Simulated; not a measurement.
Input file for the program: U-PBE/cc-pVTZ on H2O2 (SMILES OO), a point of a bond scan (R = 1.305 Å).

Input:
```yaml
crystal:
  periodic: [false, false, false]
  atoms:
    - {symbol: O, position_ang: [-0.61557604, -0.05788777, 0.38316321]}
    - {symbol: O, position_ang: [0.49250573, -0.05465071, -0.30693206]}
    - {symbol: H, position_ang: [-1.19250173, 0.44901154, -0.20607379]}
    - {symbol: H, position_ang: [1.06898239, 0.44805929, 0.28631977]}
basis:
  gaussian:
    orbitals: cc-pVTZ
hamiltonian:
  xc: {name: PBE}
magnetization: {spin_polarized: true, initial_magnetization: 0}
```

Task: What total energy does the run end on?

Result: -151.4396 hartree.
